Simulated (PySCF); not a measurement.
# AlH3S (SMILES [AlH2][SH]): BLYP/def2-TZVP

Aim: the energy change on altering one bond length of AlH3S at BLYP/def2-TZVP, from 2 runs. The job is set up through a Python script.

The results are computed with PySCF 2.14.0.

1 further run of the same task is left out (set aside as unsound or not needed).

## (1) The system as given

AlH3S has 5 atoms, charge 0, and is taken as a singlet. SMILES: `[AlH2][SH]`. Geometry: relaxed at PBE0-D4/def2-TZVP.

Bond lengths: Al1–S2 2.181 Å, Al1–H3 1.579 Å, Al1–H4 1.581 Å, S2–H5 1.344 Å. Angles: Al1–S2–H5 93.7°, S2–Al1–H3 116.5°, S2–Al1–H4 118.9°, H3–Al1–H4 124.6°.

## (2) A single-point energy at BLYP/def2-TZVP

File start.xyz:

```xyz
5

Al    -0.616100    -0.064200    -0.181700
S      1.129100    -0.343100     1.096600
H     -1.981700    -0.650100     0.351100
H     -0.441100     0.696000    -1.556400
H      1.959700     0.287800     0.249000
```

File calc.py:

```python
from pyscf import gto, dft

molecule = gto.Mole()
molecule.atom = 'start.xyz'
molecule.basis = 'def2-tzvp'
molecule.verbose = 3
molecule.max_memory = 1860
molecule.build()

calc0 = dft.RKS(molecule)
calc0.xc = 'blyp'
calc0.conv_tol = 1e-10
calc0.grids.level = 5
calc0.kernel()
if not calc0.converged:
    calc0 = calc0.newton().run(calc0.mo_coeff, calc0.mo_occ)

e_tot = calc0.e_tot
print('E(%s) = %.9f' % ('BLYP', e_tot))
```

The run is started by

```bash
$ OMP_NUM_THREADS=1 python calc.py
```

Output:

```text
converged SCF energy = -642.465868319999
E(BLYP) = -642.465868320
```

It took 9.3 s on 1 thread of Arm Neoverse V2, shared host; peak memory 0.45 GiB.

## (3) The distorted shape at the same level

File calc.py:

```python
from pyscf import gto, dft

molecule = gto.M(
    atom=[
    ('Al', (1.022579, 0.638862, -0.821044)),
    ('S', (2.767779, 0.359962, 0.457256)),
    ('H', (-1.981700, -0.650100, 0.351100)),
    ('H', (1.197579, 1.399062, -2.195744)),
    ('H', (3.598379, 0.990862, -0.390344)),
],
    basis='def2-tzvp',
    charge=0,
    max_memory=1860,
    verbose=3,
)

mf = dft.RKS(molecule, xc='blyp')
mf.grids.level = 5
mf.conv_tol = 1e-10
mf.kernel()
if not mf.converged:
    mf = mf.newton().run(mf.mo_coeff, mf.mo_occ)

e_final = mf.e_tot
print('Final energy', e_final)
```

The run is started by

```bash
$ OMP_NUM_THREADS=1 python calc.py
```

Output:

```text
SCF not converged.
SCF energy = -642.331772226073
converged SCF energy = -642.331772227155
Final energy -642.3317722271548
```

Wall time 20 s (1 thread of Arm Neoverse V2, shared host); peak memory 0.53 GiB.

## (4) What came out

At BLYP/def2-TZVP:

| quantity | value |
| --- | --- |
| first shape: total energy | -642.46587 Eh |
| first shape: dipole moment | 0.85 D |
| first shape: HOMO energy | -6.50 eV |
| first shape: LUMO energy | -2.03 eV |
| first shape: HOMO–LUMO gap | 4.48 eV |
| distorted shape: total energy | -642.33177 Eh |
| distorted shape: dipole moment | 3.63 D |
| distorted shape: HOMO energy | -5.31 eV |
| distorted shape: LUMO energy | -4.10 eV |
| distorted shape: HOMO–LUMO gap | 1.21 eV |
| energy change with the Al1–H3 bond stretched from 1.579 to 3.473 Å | 3.649 eV |

**Reading.** One bond (distorted shape) is far stretched, which a spin-restricted single reference describes badly; a broken-symmetry solution may lie lower. With the Al1–H3 bond stretched from 1.579 to 3.473 Å the energy rises by 3.65 eV (352 kJ/mol). The first shape isn't relaxed at this level, so the change isn't measured from a minimum. A restricted reference can't describe the breaking bond well at this length. Mulliken charges (first shape) run from -0.28 on S2 to +0.35 on Al1.
